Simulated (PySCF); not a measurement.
**One shape, several levels: doublet BH5O+**

Wanted: a comparison of 6 runs (U-r2SCAN/STO-3G, U-wB97X-V/STO-3G, UMP2/STO-3G, UCCSDT/STO-3G, ROCCSD(T)/STO-3G, UCCSD(T)/STO-3G) of doublet BH5O+. The job is set up through a Python script.

Program for the calculation: PySCF 2.14.0.

2 further runs of the same task are left out: 2 set aside as unsound or not needed.

**1. The molecule**

BH5O+ has 7 atoms, charge +1, and is taken as a doublet. SMILES of the parent species: `[H]B([H])([H])<-O`. The shape is that of a GFN2-xTB optimisation. That shape belongs to the parent species and isn't relaxed for this state.

Bond lengths: B1–O2 1.700 Å, O2–H3 0.963 Å, O2–H4 0.962 Å, B1–H5 1.182 Å, B1–H6 1.191 Å, B1–H7 1.182 Å. Angles: B1–O2–H3 102.2°, B1–O2–H4 102.2°, O2–B1–H5 103.7°, O2–B1–H6 104.3°, O2–B1–H7 103.7°, H3–O2–H4 109.6°, H5–B1–H6 114.2°, H5–B1–H7 114.8°, H6–B1–H7 114.2°.

**2. The energy at U-r2SCAN/STO-3G (run 1)**

Contents of run.py:

```python
from pyscf import gto, dft

mol = gto.Mole()
mol.atom = '''
B    0.067800  -0.111690  -0.668890
O    0.100820  -0.146640   1.030730
H   -0.836060  -0.142600   1.252490
H    0.486320   0.708910   1.244780
H    1.210120  -0.068530  -0.970290
H   -0.544260   0.876330  -0.930190
H   -0.484730  -1.115770  -0.958620
'''
mol.charge = 1
mol.spin = 1
mol.max_memory = 1860
mol.basis = 'sto-3g'
mol.verbose = 3
mol.build()

myscf = dft.UKS(mol)
myscf.xc = 'r2scan'
myscf.conv_tol = 1e-10
myscf.grids.level = 5
myscf.kernel()
if not myscf.converged:
    myscf = myscf.newton().run(myscf.mo_coeff, myscf.mo_occ)

etot = myscf.e_tot
print(f'total energy: {etot:.8f} hartree')
```

Command:

```console
OMP_NUM_THREADS=1 python run.py
```

The program printed:

```text
converged SCF energy = -101.279937973319  <S^2> = 0.75364803  2S+1 = 2.0036447
total energy: -101.27993797 hartree
```

Wall time 7.2 s (1 thread of Arm Neoverse V1, shared host); peak memory 0.21 GiB.

**3. A single-point energy at U-wB97X-V/STO-3G (run 2)**

Contents of job.py:

```python
from pyscf import gto, dft

system = gto.Mole()
system.atom = '''
B      0.067800    -0.111690    -0.668890
O      0.100820    -0.146640     1.030730
H     -0.836060    -0.142600     1.252490
H      0.486320     0.708910     1.244780
H      1.210120    -0.068530    -0.970290
H     -0.544260     0.876330    -0.930190
H     -0.484730    -1.115770    -0.958620
'''
system.basis = 'sto-3g'
system.verbose = 3
system.charge = 1
system.spin = 1
system.max_memory = 1860
system.build()

mf = dft.UKS(system)
mf.xc = 'wb97x-v'
mf.conv_tol = 1e-10
mf.grids.level = 5
mf.nlcgrids.level = 1
mf.kernel()
if not mf.converged:
    mf = mf.newton().run(mf.mo_coeff, mf.mo_occ)

e_final = mf.e_tot
print('Final energy', e_final)
```

Command:

```console
OMP_NUM_THREADS=1 python job.py
```

The program printed:

```text
converged SCF energy = -101.293948564409  <S^2> = 0.75312376  2S+1 = 2.0031213
Final energy -101.29394856440926
```

It took 36 s on 1 thread of Arm Neoverse V1, shared host; peak memory 0.2 GiB.

Runs 3 to 5 aren't shown in full; the table further down has their settings and results.

**4. The energy at UCCSD(T)/STO-3G (run 6)**

Contents of calc.py:

```python
from pyscf import gto, cc

molecule = gto.Mole()
molecule.atom = '''
B        0.067800      -0.111690      -0.668890
O        0.100820      -0.146640       1.030730
H       -0.836060      -0.142600       1.252490
H        0.486320       0.708910       1.244780
H        1.210120      -0.068530      -0.970290
H       -0.544260       0.876330      -0.930190
H       -0.484730      -1.115770      -0.958620
'''
molecule.verbose = 3
molecule.spin = 1
molecule.basis = 'sto-3g'
molecule.max_memory = 1860
molecule.charge = 1
molecule.build()

mf = molecule.UHF()
mf.conv_tol = 1e-10
mf.kernel()
if not mf.converged:
    mf = mf.newton().run(mf.mo_coeff, mf.mo_occ)

mycc = cc.CCSD(mf, frozen=2)
mycc.kernel()
e_t = mycc.ccsd_t()
energy = mycc.e_tot + e_t
print(f'total energy: {energy:.8f} hartree')
```

Command:

```console
OMP_NUM_THREADS=1 python calc.py
```

The program printed:

```text
converged SCF energy = -100.737428906047  <S^2> = 0.76140847  2S+1 = 2.0113761
E(UCCSD) = -100.8552991614716  E_corr = -0.1178702554244917
UCCSD(T) correction = -0.00222217292025744
total energy: -100.85752133 hartree
```

Wall time 1.2 s (1 thread of Arm Neoverse V1, shared host); peak memory 0.12 GiB.

**5. Overview of the runs**

| run | level | nlc grid | integration grid | energy (Eh) | HOMO energy (eV) | LUMO energy (eV) | ⟨S²⟩ | wall time |
| --- | --- | --- | --- | --- | --- | --- | --- | --- |
| 1 | U-r2SCAN/STO-3G | – | 5 | -101.279938 | -14.58 | -13.95 | 0.754 | 7.2 s |
| 2 | U-wB97X-V/STO-3G | 1 | 5 | -101.293949 | -18.30 | -11.07 | 0.753 | 36 s |
| 3 | UMP2/STO-3G | – | – | -100.825697 | -19.31 | -9.03 | 0.761 | 0.93 s |
| 4 | UCCSDT/STO-3G | – | – | -100.858272 | -19.31 | -9.03 | 0.761 | 5.4 s |
| 5 | ROCCSD(T)/STO-3G | – | – | -100.857529 | – | – | 0.750 | 1.1 s |
| 6 | UCCSD(T)/STO-3G | – | – | -100.857521 | -19.31 | -9.03 | 0.761 | 1.2 s |

**6. What came out**

| quantity | value |
| --- | --- |
| run 6: total energy | -100.85752 Eh |
| run 6: HOMO energy (Hartree–Fock orbitals) (highest over α and β) | -19.31 eV |
| run 6: LUMO energy (Hartree–Fock orbitals) (lowest over α and β) | -9.03 eV |
| run 6: correlation energy (2 core orbitals frozen) | -120.1 mEh |
| run 6: (T) correction | -2.22 mEh |
| run 6: ⟨S²⟩ of the reference determinant | 0.761 |
| run 6: T1 diagnostic | 0.027 |

What this shows: Totals of different functionals can't be ranked against each other. In runs 1, 2, 3, 4, 5, 6 the basis is minimal, so the values are rough. All runs together took 52 s, the longest 36 s.
